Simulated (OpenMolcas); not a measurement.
# quartet SiH, step by step, part 2 of 2

OpenMolcas 26.06.

## (5) The energy at SC-NEVPT2(3,3)/cc-pVDZ (run 4)

Input file mol.xyz:

```xyz
2

Si     0.000000     0.000000    -0.007580
H      0.000000     0.000000     1.524140
```

Input file step4.inp:

```
* HSi NEVPT2

&GATEWAY
 BasLib = $CurrDir
 Coord = mol.xyz
 Basis = cc-pVDZ
 Group = NoSym

&SEWARD

&RASSCF
 FileOrb = $CurrDir/step2.RasOrb
 Spin = 4
 Nactel = 3 0 0
 Inactive = 6
 Ras2 = 3
 OrbListing = Nothing

&CASPT2
 SC-NEVPT2
 Frozen = 5
```

The basis set cc-pVDZ is read from a file made from the Basis Set Exchange's data (not shown).

Started as:

```bash
export MOLCAS_MEM=1860
pymolcas step4.inp > step4.log
```

Output:

```text
--- Start Module: gateway ---

                                              &GATEWAY

                       available to each process: 1.9 GB of memory, 1 thread

 Basis Set     1 Label: SI.CC-PVDZ
 Basis set is read from library:.
 basistype.tbl is not found

 Basis Set     2 Label: H.CC-PVDZ
 Basis set is read from library:.
 basistype.tbl is not found

++    Symmetry information:
      ---------------------

                    Character Table for C1

                             E
                    a        1  x, y, xy, Rz, z, xz, Ry, yz, Rx, I
--

++    Basis set information:
      ----------------------

      Basis set label: SI.CC-PVDZ.........

      Electronic valence basis set:
      ------------------
      Associated Effective Charge  14.000000 au
      Associated Actual Charge     14.000000 au
      Nuclear Model: Point charge

      Shell  nPrim  nBasis  Cartesian Spherical Contaminant
         s      12       4        X
         p       8       3        X
         d       1       1                 X

      Basis set label: H.CC-PVDZ.........

      Electronic valence basis set:
      ------------------
      Associated Effective Charge   1.000000 au
      Associated Actual Charge      1.000000 au
      Nuclear Model: Point charge

      Shell  nPrim  nBasis  Cartesian Spherical Contaminant
         s       4       2        X
         p       1       1        X
--

++    Molecular structure info:
      -------------------------

                    ************************************************
                    **** Cartesian Coordinates / bohr, angstrom ****
                    ************************************************

     Center  Label                x              y              z                     x              y              z
        1      SI1              0.000000       0.000000      -0.014324              0.000000       0.000000      -0.007580
        2      H2               0.000000       0.000000       2.880207              0.000000       0.000000       1.524140
--

            Nuclear Potential Energy              4.83670707 au

--- Stop Module: gateway /rc=_RC_ALL_IS_WELL_ ---

--- Start Module: seward ---

                                              &SEWARD

                       available to each process: 1.9 GB of memory, 1 thread

               SEWARD will generate:
                  Multipole Moment integrals up to order  2
                  Kinetic Energy integrals
                  Nuclear Attraction integrals (point charge)
                  One-Electron Hamiltonian integrals
                  Velocity integrals
                  Orbital angular momentum around (  0.0000   0.0000   0.0863 )
                  Velocity quadrupole around (  0.0000   0.0000   0.0863 )
                  Two-Electron Repulsion integrals

                   Integrals are discarded if absolute value <: 1.00E-14
                   Integral cutoff threshold is set to       <: 1.00E-16

            Nuclear Potential Energy              4.83670707 au

      Basis set specifications :
      Symmetry species         a
      Basis functions           23

--- Stop Module: seward /rc=_RC_ALL_IS_WELL_ ---

--- Start Module: rasscf ---

                                              &RASSCF

                       available to each process: 1.9 GB of memory, 1 thread

      Header of the ONEINT file:
      --------------------------

      OrdInt status: non-squared

      Cartesian coordinates in angstrom:
      -----------------------------------------------------
      No.  Label        X            Y            Z
      -----------------------------------------------------
       1   SI1        0.00000000   0.00000000  -0.00758000
       2   H2         0.00000000   0.00000000   1.52414000
      -----------------------------------------------------
      Nuclear repulsion energy =    4.83670707

++    Wave function specifications:
      -----------------------------

      Number of closed shell electrons          12
      Number of electrons in active shells       3
      Max number of holes in RAS1 space          0
      Max nr of electrons in RAS3 space          0
      Number of inactive orbitals                6
      Number of active orbitals                  3
      Number of secondary orbitals              14
      Spin quantum number                      1.5
      State symmetry                             1
--

++    Orbital specifications:
      -----------------------

      Symmetry species                           1
                                                 a
      Frozen orbitals                            0
      Inactive orbitals                          6
      Active orbitals                            3
      RAS1 orbitals                              0
      RAS2 orbitals                              3
      RAS3 orbitals                              0
      Secondary orbitals                        14
      Deleted orbitals                           0
      Number of basis functions                 23
--

++    CI expansion specifications:
      ----------------------------

      Number of CSFs                             1
      Number of determinants                     1
      Number of root(s) required                 1
      Root chosen for geometry opt.              1
      CI root used                               1

      highest root included in the CI            1
      max. size of the explicit Hamiltonian      1
--

++    Optimization specifications:
      ----------------------------

      RASSCF algorithm: Conventional
      Maximum number of macro iterations       200
      Maximum number of SX iterations          100
      Threshold for RASSCF energy            1.000E-08
      Threshold for max MO rotation          1.000E-01
      Threshold for max BLB element          1.000E-04
      Level shift parameter                  5.000E-01
      Make Quasi-Newton update
--

      The MO-coefficients are taken from the file:
      step2.RasOrb
      Title: RASSCF average (pseudo-natural) orbitals

      Total molecular charge    0.00

      ************************************************************************************************************************
      *                                            Wave function control section                                             *
      ************************************************************************************************************************

                                         RASSCF iterations: Energy and convergence statistics
                                         ----------------------------------------------------

          iter iter root      energy       change     param      element    value   shift minimum  type update hh:mm:ss
 Nr of preliminary CI iterations:   1
        1   1    3    1  -289.39250688    0.00E+00   1.61E-06    6  10 1  3.21E-06   0.22   0.00    SX    NO    0:00:00
        2   1    2    1  -289.39250688   -1.65E-11   7.41E-07    6  10 1  1.47E-06   0.22   0.00    SX    NO    0:00:00
        3   1    2    1  -289.39250688   -3.69E-12  -4.04E-07    6  10 1  6.90E-07   0.22   0.00    SX    NO    0:00:00
        4   1    2    1  -289.39250688   -5.68E-13  -2.62E-07    6  10 1  3.33E-07   0.22   0.00    SX    NO    0:00:00
      Convergence after  4 iterations
        5   1    2    1  -289.39250688    0.00E+00  -2.62E-07    6  10 1  1.67E-07   0.22   0.00    SX    NO    0:00:00

      ************************************************************************************************************************
                                                      Wave function printout:
                       occupation of active orbitals, and spin coupling of open shells (u,d: Spin up or down)
      ************************************************************************************************************************

      Note: transformation to natural orbitals
      has been made, which may change the order of the CSFs.

      printout of CI-coefficients larger than  0.05 for root  1
      energy=    -289.392507
      conf/sym  111     Coeff  Weight
             1  uuu   1.00000 1.00000

      Natural orbitals and occupation numbers for root  1
      sym 1:   1.000000   1.000000   1.000000

      ************************************************************************************************************************
      *                                                    Final results                                                     *
      ************************************************************************************************************************

++    Final optimization conditions:
      ------------------------------

      Average CI energy                            -289.39250688
      RASSCF energy for state  1                   -289.39250688
      Super-CI energy                                -0.00000000
      RASSCF energy change                            0.00000000
      Max change in MO coefficients              -2.791E-07
      Max non-diagonal density matrix element    -2.620E-07
      Maximum BLB matrix element                  1.666E-07
      (orbital pair   6,  10 in symmetry   1)
      Norm of electronic gradient            2.366E-07
--

      Final state energy(ies):
      ------------------------

::    RASSCF root number  1 Total energy:   -289.39250688
      Von Neumann Entropy (Root   1) =  1.50000

      Mulliken population analysis for root number:  1
      -----------------------------------------------

++    Molecular charges:
      ------------------

      Mulliken charges per centre
      ---------------------------

                SI1     H2
      Total   14.0109  0.9891

      N-E     -0.0109  0.0109

      Total electronic charge=   15.000000

      Total            charge=   -0.000000
--

      Expectation values of various properties for root number:  1
      -----------------------------------------------------------

++    Molecular properties:
      ---------------------

      Charge (e):
                      =   -0.0000
      Dipole Moment (debye):
      Origin of the operator (angstrom)=    0.0000    0.0000    0.0457
                   X=  4.1715E-09               Y=  6.2471E-09               Z= -3.4724E-01           Total=  3.4724E-01
      Quadrupole Moment (debye*angstrom):
      Origin of the operator (angstrom)=    0.0000    0.0000    0.0457
                  XX= -1.5950E+01              XY=  1.0420E-10              XZ=  7.2992E-09              YY= -1.5950E+01
                  YZ=  2.9985E-09              ZZ= -1.3390E+01
      In traceless form (debye*angstrom)
                  XX= -1.2801E+00              XY=  1.5630E-10              XZ=  1.0949E-08              YY= -1.2801E+00
                  YZ=  4.4977E-09              ZZ=  2.5601E+00
--

      Mulliken spin population analysis for root number:  1
      ---------------------------------------------------

++    Molecular charges:
      ------------------

      Mulliken spin population per centre
      ---------------------------

                SI1     H2
      Total    2.8717  0.1283

      Total electronic spin=    3.000000
--

      Average orbitals are written to the RASORB file
      Natural orbitals for root   1 are written to the RASORB.1 file
      Spin density orbitals for root   1 are written to the SPDORB.1 file

--- Stop Module: rasscf /rc=_RC_ALL_IS_WELL_ ---

--- Start Module: caspt2 ---

                                              &CASPT2

                       available to each process: 1.9 GB of memory, 1 thread

 ###############################################################################
 ###    WARNING: User changed nr of frozen orbitals.                         ###
 ###############################################################################

++    Wave function specifications:
      -----------------------------

      Number of closed shell electrons           2
      Number of electrons in active shells       3
      Max number of holes in RAS1 space          0
      Max number of electrons in RAS3 space      0
      Number of inactive orbitals                1
      Number of active orbitals                  3
      Number of secondary orbitals              14
      Spin quantum number                      1.5
      State symmetry                             1
      Number of CSFs                             1
      Number of CASSCF root(s) available         1
      NEVPT2 state passed to geometry opt.       1
      A file JOBMIX will be created
      This is a high spin open shell RHF reference function
--

++    Orbital specifications:
      -----------------------

      Symmetry species                           1
                                                 a
      Frozen orbitals                            5
      Inactive orbitals                          1
      Active orbitals                            3
      Secondary orbitals                        14
      Deleted orbitals                           0
      Number of basis functions                 23
--

++    NEVPT2 specifications:
      ----------------------

      Type of calculation                        SS-NEVPT2
      Internal contraction for energies          partially and strongly contracted
                                                 (PC-NEVPT2 and SC-NEVPT2)
      Denominator threshold for SC-NEVPT2        1.00E-09
      Fock operator                              state-specific
      0th-order Hamiltonian                      DYALL
      IPEA shift                                 0.00
      Real shift                                 0.00
      Imaginary shift                            0.00
      The input orbitals will be transformed to quasi-canonical
--

--------------------------------------------------------------------------------
 Estimated memory requirements:
  POLY3 :                   250087
  RHS:                      251929
  SIGMA :                   252520
  PRPCTL:                        0
 Available workspace:    232491733

++ NEVPT2 computation for group   1

********************************************************************************
 Multi-State initialization phase begins for group   1
--------------------------------------------------------------------------------
********************************************************************************
 Compute H0 matrices for state    1
--------------------------------------------------------------------------------
--------------------------------------------------------------------------------
 H0 matrices have been computed.

********************************************************************************
  NEVPT2 EQUATION SOLUTION
--------------------------------------------------------------------------------
 ###############################################################################
 ###    Location: AixRd                                                      ###
 ###    File: LUCIEX                                                         ###
 ###    Premature abort while reading buffer from disk                       ###
 ###    End of file reached                                                  ###
 ###############################################################################

--- Stop Module: caspt2 /rc=-6 ---

.########################.
.# Non-zero return code #.
.########################.

    Timing: Wall=1.43 User=1.07 System=0.35
```

Wall time 1.6 s (1 thread of Arm Neoverse V2, shared host); peak memory 0.37 GiB.

The job broke off with an error.

## (6) The energy at MRCI(3,3)/cc-pVDZ (run 5)

mol.xyz is that of step 5.

Input file step5.input:

```
>>> EXPORT MOLCAS_PRINT=2
&GATEWAY
BasLib=$CurrDir
Coord=mol.xyz
Basis=cc-pVDZ
Group=NoSym
&SEWARD
&RASSCF
FileOrb=$CurrDir/step2.RasOrb
Spin=4
Nactel=3 0 0
Inactive=6
Ras2=3
OrbListing=Nothing
&MOTRA
LumOrb
Frozen=5
&GUGA
Electrons=5
Spin=4
Inactive=1
Active=3
CIAll=1
&MRCI
SDCI
```

The basis set cc-pVDZ is read from a file made from the Basis Set Exchange's data (not shown).

Started as:

```bash
export MOLCAS_MEM=1860
pymolcas step5.input > step5.log
```

Output, cut to the lines that bear on the results:

```text
--- Start Module: gateway ---
[...]
--- Stop Module: gateway /rc=_RC_ALL_IS_WELL_ ---
[...]
      Basis functions           23
[...]
      Number of active orbitals                  3
[...]
      Spin quantum number                      1.5
[...]
      Active orbitals                            3
[...]
      Number of CSFs                             1
[...]
      Number of root(s) required                 1
[...]
      Convergence after  4 iterations
[...]
      printout of CI-coefficients larger than  0.05 for root  1
      energy=    -289.392507
      conf/sym  111     Coeff  Weight
             1  uuu   1.00000 1.00000
      Natural orbitals and occupation numbers for root  1
      sym 1:   1.000000   1.000000   1.000000
      ************************************************************************************************************************
      *                                                    Final results                                                     *
[...]
::    RASSCF root number  1 Total energy:   -289.39250688
[...]
      Dipole Moment (debye):
      Origin of the operator (angstrom)=    0.0000    0.0000    0.0457
                   X=  4.1715E-09               Y=  6.2471E-09               Z= -3.4724E-01           Total=  3.4724E-01
      Quadrupole Moment (debye*angstrom):
[...]
      *** WARNING: Default frozen orbitals is overwritten by user input.
      *** Default values:   2
[...]
--- Start Module: guga ---
[...]
--- Stop Module: guga /rc=_RC_ALL_IS_WELL_ ---
--- Start Module: mrci ---
[...]
       (But an ACPF correction will be computed)
       USE THE DEFAULT ACPF G-VALUE GFAC=  0.40000000000000002
[...]
                      CI ENERGY:  -289.46083602
[...]
                ACPF CORRECTION:    -0.00264700
[...]
      Total electronic charge=   15.000000
      Total            charge=    0.000000
[...]
     ACPF CORRECTION:     -0.00264700
[...]
  CI State   1     Total energy:   -289.46083602     QDav:     -0.00452862     QACPF:     -0.00264700
[...]
--- Stop Module: mrci /rc=_RC_ALL_IS_WELL_ ---
[...]
```

Run time: 1.8 s. Hardware: 1 thread of Arm Neoverse V2, shared host; peak memory 0.37 GiB.

## (7) Summary of results

What follows sums up all 2 parts.

| quantity | value |
| --- | --- |
| run 1, UHF/cc-pVDZ: total energy | -289.39356 Eh |
| run 1, UHF/cc-pVDZ: dipole moment | 0.34 D |
| run 1, UHF/cc-pVDZ: HOMO energy (highest over α and β) | -8.70 eV |
| run 1, UHF/cc-pVDZ: LUMO energy (lowest over α and β) | -0.42 eV |
| run 1, UHF/cc-pVDZ: ⟨S²⟩ | 3.753 |
| run 2, CASSCF(3,3)/cc-pVDZ: total energy | -289.39251 Eh |
| run 2, CASSCF(3,3)/cc-pVDZ: dipole moment (CASSCF density) | 0.35 D |
| run 3, CASPT2(3,3)/cc-pVDZ: total energy | -289.44366 Eh |
| run 3, CASPT2(3,3)/cc-pVDZ: dipole moment (CASSCF density) | 0.35 D |
| run 5, MRCI(3,3)/cc-pVDZ: total energy | -289.46084 Eh |
| run 5, MRCI(3,3)/cc-pVDZ: dipole moment (CASSCF density) | 0.35 D |
| run 4, SC-NEVPT2(3,3)/cc-pVDZ | no result (crashed) |

In words: 1 of the 5 runs did not end normally.
